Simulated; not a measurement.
Basis-set extrapolation for `CN=C=S` (PBE0-D4/def2-TZVP geometry, frozen core). Multiplicity 1, RHF reference.

```json
{"": "HF", "def2-TZVPP": "-529.509146", "def2-QZVPP": "-529.525899"}
{"": "MP2 correlation", "def2-TZVPP": "-0.690202", "def2-QZVPP": "-0.739166"}
{"": "CCSD(T) correlation", "def2-TZVPP": "-0.747873", "def2-QZVPP": "-0.792551"}
```

Energies in hartree. Use E(X) = E(∞) + A·exp(−7.88·√X) for Hartree–Fock and E(X) = E(∞) + B·X^(−2.97) for correlation, with X = 3 and 4.

What is the CCSD(T) energy at the basis-set limit?

HF limit: -529.525899 + (-0.016753) × 0.13774 = -529.52821. Correlation limit: -0.792551 + (-0.044678) × 0.74074 = -0.82565. Total: -530.35386 hartree, 254.3 kJ/mol below CCSD(T)/def2-TZVPP.

Wall time of a run on this molecule: PBE0-D4/def2-TZVP vibrational analysis, 75 s. It ran on 2 threads of AMD EPYC 7R13. Shared host; development build.
